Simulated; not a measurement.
Breaking the C1–H3 bond in CH2O (SMILES C=O) (multiplicity 1 held, fragments rigid). Energies count from the point at 1.108 Å.
Geometry at that point (charge 0, multiplicity 1):
```xyz
4

C     -0.517     0.098     0.000
O      0.661    -0.126    -0.001
H     -1.269    -0.714     0.001
H     -0.919     1.130     0.001
```

Signs of static correlation in cc-pVDZ, with CASSCF(2,2), from runs.

```csv
R (Å),T1 of restricted CCSD,⟨S²⟩ of UHF,largest double amplitude of restricted CCSD,weight of the CASSCF reference in MRCISD,CASSCF natural occupations
0.886,0.016,0.000,0.127,0.916,1.99 0.01
0.997,0.016,0.000,0.126,0.916,1.99 0.01
1.108,0.016,0.000,0.124,0.915,1.98 0.02
1.218,0.016,0.000,0.123,0.915,1.97 0.03
1.329,0.017,0.000,0.122,0.914,1.96 0.04
1.495,0.019,0.000,0.119,0.913,1.94 0.06
1.661,0.020,0.112,0.117,0.912,1.91 0.09
1.938,0.023,0.635,(withheld),0.910,1.81 0.19
2.215,0.027,0.848,0.307,0.910,1.68 0.32
2.547,0.035,0.951,0.425,0.910,1.50 0.50
2.990,(withheld),0.997,0.574,0.910,1.29 0.71
3.544,0.060,1.011,0.716,0.911,1.13 0.87
```

Q: Complete the blanks.

A: 
- 1.938, largest double amplitude of restricted CCSD: 0.210
- 2.990, T1 of restricted CCSD: 0.048

Doubts at one or more of the structures used: a restricted determinant that unrestricted orbitals would lower (R-CCSD(T)/cc-pVDZ); other coupled-cluster roots lie near (R-CCSD(T)/cc-pVDZ); T1 above 0.05 (R-CCSD(T)/cc-pVDZ, U-CCSD(T)/cc-pVDZ); a spin-contaminated determinant (U-CCSD(T)/cc-pVDZ); the program's own flag: large difference (U-CCSD(T)/cc-pVDZ).
